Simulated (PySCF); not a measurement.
Gas-phase reaction: 4 AlH(CH₃)₂ + 2 AlF₃ + C₄H₈ (1-butene) = 6 Al(CH₃)₂F

Method: PySCF energies plus ideal-gas RRHO corrections (1 bar). S°(298 K) at PBE0/def2-TZVP differs from the NASA 1993 table for C₄H₈ (1-butene) (-15 J/mol/K); whether the harmonic model or the table's entry is off was not settled. † marks an energy on the PBE0/def2-TZVP geometry and frequencies; other levels use their own. 6-31G* has spherical d functions here. All species are closed-shell singlets. B3LYP is the form with VWN-RPA correlation. Methyl groups turn as free rotors in AlH(CH₃)₂, Al(CH₃)₂F. AlH(CH₃)₂, Al(CH₃)₂F: computed as isolated molecules; such fragments, hydroxides, amides, oligomers or adducts are transient or little studied in the gas. The harmonic model lacks anharmonicity and excited electronic states, which grow with temperature; levels with a mode under 35 cm⁻¹ are left out. Internal rotation in C₄H₈ (1-butene) is treated as a harmonic vibration of one conformer, which makes the entropy rough.

ΔH° and ΔS° at 298 K: B3LYP/def2-TZVP† -348 kJ, -92 J/K; HF/6-31G* -302 kJ, -97 J/K; PBE/def2-SVP -385 kJ, -93 J/K; PBE0/def2-QZVP† -366 kJ, -92 J/K; PBE0/def2-SVP† -384 kJ, -92 J/K.

**Question.** With the heat capacities included, give log10 K (1 bar) at 800, 1000, 1200, 1600, 2500 K from B3LYP/def2-TZVP†, HF/6-31G*, PBE/def2-SVP, PBE0/def2-QZVP†, PBE0/def2-SVP†.

**Answer.** 
```
T (K)  B3LYP/def2-TZVP†  HF/6-31G*  PBE/def2-SVP  PBE0/def2-QZVP†  PBE0/def2-SVP†
-----  ----------------  ---------  ------------  ---------------  --------------
800                18.0       14.8          20.4             19.2            20.4
1000               13.5       10.8          15.3             14.4            15.4
1200               10.5        8.2          12.0             11.2            12.0
1600                6.6        4.8           7.8              7.2             7.8
2500                2.5        1.2           3.1              2.8             3.2
```
